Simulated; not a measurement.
# C3H6FN: the cost of one run

Computed with an electronic-structure code through its Python package. Level of theory: PBE/6-31G*.

### 1 The system

Bond lengths: C1–C2 1.495 Å, C2–N3 1.296 Å, C2–C4 1.534 Å, C4–F5 1.324 Å, C1–H6 1.149 Å, C1–H7 1.047 Å, C1–H8 1.082 Å, N3–H9 1.016 Å, C4–H10 1.140 Å, C4–H11 1.069 Å. Angles (14 of 16 angles, heavy atoms first): C1–C2–N3 121.3°, C1–C2–C4 118.3°, N3–C2–C4 120.3°, C2–C4–F5 113.4°, C2–C1–H6 108.0°, C2–C1–H7 112.3°, C2–C1–H8 106.8°, C2–N3–H9 109.8°, C2–C4–H10 103.9°, C2–C4–H11 108.5°, F5–C4–H10 108.4°, F5–C4–H11 114.9°, H6–C1–H7 110.7°, H6–C1–H8 105.2°.

No structure file is read: the coordinates are typed or built in the script.

### 2 Script

Input file bde_c3h6fn.py:

```python
'''Cost of removing each kind of hydrogen from C3H6FN, fragments frozen.'''

import dft

BASIS_SET = '6-31G*'
XC = 'pbe'


def energy(molecule, charge=0, unpaired=0):
    calc = (
        molecule.calculation()
        .basis(gaussian=BASIS_SET)
        .functional(XC)
    )
    if charge:
        calc = calc.charge(charge)
    if unpaired:
        calc = calc.spin('collinear', total=unpaired)
    return calc.run(threads=1).report['free_energy_ev']

def without(molecule, index):
    rest = dft.Crystal.molecule()
    for i, site in enumerate(molecule.cartesian_sites):
        if i != index:
            rest = rest.atom(site.symbol, site.position_ang)
    return rest


def main() -> None:
    geometry = (
        dft.Crystal.molecule()
        .atom('C', [-0.8382, -0.1471, 1.1566])
        .atom('C', [0.0101, 0.3886, 0.0482])
        .atom('N', [0.2492, 1.6576, -0.0635])
        .atom('C', [0.6584, -0.6099, -0.9186])
        .atom('F', [1.3805, -0.0312, -1.8662])
        .atom('H', [-1.2284, 0.7446, 1.7665])
        .atom('H', [-0.3142, -0.8143, 1.7709])
        .atom('H', [-1.7156, -0.5827, 0.6966])
        .atom('H', [0.915, 1.8173, -0.8137])
        .atom('H', [-0.2281, -1.1308, -1.4103])
        .atom('H', [1.1768, -1.3491, -0.3459])
    )

    whole = energy(geometry, 0)
    hydrogen = energy(dft.Crystal.molecule().atom('H', (0, 0, 0)), 0, 1)
    print(f'E(molecule) = {whole:.5f} eV, E(H) = {hydrogen:.5f} eV')
    for index in [7, 8, 10]:
        radical = energy(without(geometry, index), 0, 1)
        print(f'H{index}: homolysis {96.485332 * (radical + hydrogen - whole):.1f} kJ/mol')


if __name__ == '__main__':
    main()
```

### 3 What the engine is handed

The package turns the script's settings into the engine's input (first run):

```yaml
crystal:
  periodic: [false, false, false]
  atoms:
    - { symbol: C, position_ang: [-0.8382, -0.1471, 1.1566] }
    - { symbol: C, position_ang: [0.0101, 0.3886, 0.0482] }
    - { symbol: "N", position_ang: [0.2492, 1.6576, -0.0635] }
    - { symbol: C, position_ang: [0.6584, -0.6099, -0.9186] }
    - { symbol: F, position_ang: [1.3805, -0.0312, -1.8662] }
    - { symbol: H, position_ang: [-1.2284, 0.7446, 1.7665] }
    - { symbol: H, position_ang: [-0.3142, -0.8143, 1.7709] }
    - { symbol: H, position_ang: [-1.7156, -0.5827, 0.6966] }
    - { symbol: H, position_ang: [0.915, 1.8173, -0.8137] }
    - { symbol: H, position_ang: [-0.2281, -1.1308, -1.4103] }
    - { symbol: H, position_ang: [1.1768, -1.3491, -0.3459] }
basis:
  gaussian:
    orbitals: "6-31G*"
hamiltonian:
  xc: pbe
```

### 4 The run

On the command line:

```sh
$ python bde_c3h6fn.py
```

**Question.** How long does this script take on 1 thread of Arm Neoverse V2, shared host, and how much memory does it need?

About 13 s, with a peak of 0.2 GiB.
